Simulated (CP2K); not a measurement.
**C3H3N (Z-propargylimine): a first try and a second**

Aim: energy and gradient of C3H3N (Z-propargylimine) at PM6.

Program for the calculation: CP2K 2026.2.

4 further runs of the same task are left out: 2 that didn't finish, 2 set aside as unsound or not needed.

### 1 The system as given

C3H3N has 7 atoms, charge 0, and is taken as a singlet. As SMILES, `[H]/N=C\C#C`. The coordinates come from a GFN2-xTB relaxation.

Bond lengths: N2–C3 1.259 Å, C3–C4 1.422 Å, C4–C5 1.202 Å, H1–N2 1.020 Å, C3–H6 1.087 Å, C5–H7 1.050 Å. Angles: N2–C3–C4 126.8°, C3–C4–C5 175.8°, N2–C3–H6 117.4°, C4–C3–H6 115.8°, H1–N2–C3 115.0°, C4–C5–H7 178.0°.

### 2 Try one

Input file qs.inp:

```
&global
 project_name qs
 run_type ENERGY_FORCE
 print_level MEDIUM
&end global

&force_eval
 method QUICKSTEP
 &dft
  # Quickstep
  &qs
   method PM6
   eps_default 1.0E-10
   &se
    &coulomb
     cutoff [angstrom] 50
     rc_range [angstrom] 0
    &end coulomb
    &exchange
     cutoff [angstrom] 50
     rc_range [angstrom] 0
    &end exchange
   &end se
  &end qs
  &poisson
   periodic NONE
   poisson_solver ANALYTIC
  &end poisson
  &scf
   scf_guess ATOMIC
   EPS_SFC 1.0E-06
   max_scf 80
   added_mos 4
   &diagonalization
    algorithm STANDARD
   &end diagonalization
   &mixing
    method DIRECT_P_MIXING
    alpha 0.4
   &end mixing
  &end scf
  &print
   &moments
    periodic F
    reference COM
    max_moment 1
   &end moments
   &mo ON
    energies T
    occupation_numbers T
    ndigits 6
    &each
     qs_scf 0
    &end each
    add_last NUMERIC
   &end mo
   &hirshfeld OFF
   &end hirshfeld
  &end print
 &end dft
 &subsys
  # vacuum box
  &cell
   abc 18.3 19.4 19.5
   periodic NONE
  &end cell
  &coord
   H      0.044290    -1.954900     0.282230
   N      0.557780    -1.395890     0.963270
   C      0.516640    -0.152270     0.769110
   C     -0.160120     0.524450    -0.282190
   C     -0.749600     1.017120    -1.206490
   H      1.052150     0.481380     1.472140
   H     -1.261140     1.480120    -1.998070
  &end coord
  &topology
   &center_coordinates
   &end center_coordinates
  &end topology
 &end subsys
 # extra output
 &print
  &forces ON
  &end forces
 &end print
&end force_eval
```

Command:

```sh
$ OMP_NUM_THREADS=1 cp2k.psmp qs.inp > qs.out
```

The program printed:

```text
Possible matches for unknown keyword

 EPS_SFC

   keyword EPS_SCF in section %__ROOT__%FORCE_EVAL%DFT%SCF score:  108
   keyword EPS_SCF in section %__ROOT__%FORCE_EVAL%DFT%XAS%SCF score:  108
   keyword EPS_LUMO in section %__ROOT__%FORCE_EVAL%DFT%SCF score:  106
   keyword EPS_DIIS in section %__ROOT__%FORCE_EVAL%DFT%SCF score:  106
   keyword EPS_LUMO in section %__ROOT__%FORCE_EVAL%DFT%XAS%SCF score:  106

 *******************************************************************************
 *   ___                                                                       *
 *  /   \                                                                      *
 * [ABORT]                                                                     *
 *  \___/             found an unknown keyword EPS_SFC in section SCF          *
 *    |                                                                        *
 *  O/|                                                                        *
 * /| |                                                                        *
 * / \                                               input/input_parsing.F:253 *
 *******************************************************************************

 ===== Routine Calling Stack =====

            5 section_vals_parse
            4 section_vals_parse
            3 section_vals_parse
            2 section_vals_parse
            1 read_input
```

Wall time 1.1 s (1 thread of Intel Xeon Platinum 8259CL at 2.50GHz (Skylake/Cascade Lake), shared host); peak memory 0.16 GiB.

### 3 Reading the log

The input was rejected.

The telling line is `\___/             found an unknown keyword EPS_SFC in section SCF`. What is wrong: the input text is malformed or holds a word that the program doesn't know.

### 4 The mended input

Input file job.inp:

```
&FORCE_EVAL
   METHOD QS
   &DFT
      CHARGE 0
      MULTIPLICITY 1
      &QS
         METHOD PM6
         EPS_DEFAULT 1.0E-10
         &SE
            &COULOMB
               CUTOFF [angstrom] 50
               RC_RANGE [angstrom] 0
            &END COULOMB
            &EXCHANGE
               CUTOFF [angstrom] 50
               RC_RANGE [angstrom] 0
            &END EXCHANGE
         &END SE
      &END QS
      &POISSON
         PERIODIC NONE
         POISSON_SOLVER ANALYTIC
      &END POISSON
      &SCF
         SCF_GUESS ATOMIC
         EPS_SCF 1.0E-06
         MAX_SCF 80
         ADDED_MOS 4
         &DIAGONALIZATION
            ALGORITHM STANDARD
         &END DIAGONALIZATION
         &MIXING
            METHOD DIRECT_P_MIXING
            ALPHA 0.4
         &END MIXING
      &END SCF
      &PRINT
         &MOMENTS
            PERIODIC F
            REFERENCE COM
            MAX_MOMENT 1
         &END MOMENTS
         &MO ON
            ENERGIES T
            OCCUPATION_NUMBERS T
            NDIGITS 6
            &EACH
               QS_SCF 0
            &END EACH
            ADD_LAST NUMERIC
         &END MO
         &HIRSHFELD OFF
         &END HIRSHFELD
      &END PRINT
   &END DFT
   &SUBSYS
      &CELL
         ABC [angstrom] 18.3 19.4 19.5
         PERIODIC NONE
      &END CELL
      &COORD
         H      0.044290    -1.954900     0.282230
         N      0.557780    -1.395890     0.963270
         C      0.516640    -0.152270     0.769110
         C     -0.160120     0.524450    -0.282190
         C     -0.749600     1.017120    -1.206490
         H      1.052150     0.481380     1.472140
         H     -1.261140     1.480120    -1.998070
      &END COORD
      &TOPOLOGY
         &CENTER_COORDINATES
         &END CENTER_COORDINATES
      &END TOPOLOGY
   &END SUBSYS
   &PRINT
      &FORCES ON
      &END FORCES
   &END PRINT
&END FORCE_EVAL

&GLOBAL
   PROJECT_NAME job
   RUN_TYPE ENERGY_FORCE
   PRINT_LEVEL MEDIUM
&END GLOBAL
```

Command:

```sh
$ OMP_NUM_THREADS=1 cp2k.psmp -i job.inp -o job.out
```

The program printed:

```text
CP2K| version string:                                       CP2K version 2026.2
[...]
 GLOBAL| Method name                                                        CP2K
[...]
 GLOBAL| Run type                                                   ENERGY_FORCE
[...]
                             - Atoms:                                          7
[...]
                             - Spherical basis functions:                     19
[...]
 Number of electrons:                                                         20
[...]
     1 P_Mix/Diag. 0.40E+00    0.0     0.72581000       -15.7145436653 -1.57E+01
[...]
    16 DIIS/Diag.  0.71E-07    0.0     0.00000014       -21.5058385398 -1.14E-12
  *** SCF run converged in    16 steps ***
  Core-core repulsion energy [eV]:                           1084.97993330007807
  Core Hamiltonian energy [eV]:                              -935.99193583611327
  Two-electron integral energy [eV]:                        -1468.38325025294057
  Electronic energy [eV]:                                   -1670.18356096258367
  Total energy [eV]:                                         -585.20362766250548
  Atomic reference energy [eV]:                               588.20674459004601
  Heat of formation [kcal/mol]:                                69.25352703927797
[...]
 SE_DIPOLE| Moment [Debye]          1.06652589      -1.35080221       1.69516593
 SE_DIPOLE| Derivative [a.u.]       0.00000000       0.00000000       0.00000000
 ENERGY| Total FORCE_EVAL ( QS ) energy [hartree]            -21.505838539759083
 FORCES| Atomic forces [hartree/bohr]
 FORCES|   Atom     x               y               z               |f|
 FORCES|      1  9.61273703E-04 -1.09511105E-02  2.65663737E-03   1.13096680E-02
 FORCES|      2 -5.13876990E-03 -4.53758455E-02 -2.56193797E-03   4.57377069E-02
 FORCES|      3  4.80879422E-03  3.84995368E-02  3.03474029E-03   3.89172004E-02
 FORCES|      4 -2.49121017E-03 -2.60113145E-04 -4.52613133E-03   5.17297320E-03
 FORCES|      5 -7.60398130E-03  9.55596692E-03 -1.10798371E-02   1.64893852E-02
 FORCES|      6  5.71212159E-03  1.19350372E-02  7.02790211E-03   1.49821512E-02
 FORCES|      7  3.75177186E-03 -3.40347182E-03  5.44862660E-03   7.43955270E-03
 FORCES| Sum     5.55111512E-17  1.94289029E-16 -3.60822483E-16
 FORCES| Total atomic force                                       4.13548763E-16
[...]
```

It took 1.2 s on 1 thread of Intel Xeon Platinum 8259CL at 2.50GHz (Skylake/Cascade Lake), shared host; peak memory 0.19 GiB.

### 5 Outcome

Level: PM6.

| quantity | value |
| --- | --- |
| total energy | -21.50584 Eh |
| dipole moment | 2.42 D |
| HOMO energy | -10.74 eV |
| LUMO energy | -0.04 eV |
| HOMO–LUMO gap | 10.70 eV |
| heat of formation at this unrelaxed shape | 69.3 kcal/mol |
| largest force on an atom | 2.352 eV/Å |

What this shows: The largest force is 2.35 eV/Å: the shape isn't a stationary point for this species at this level.
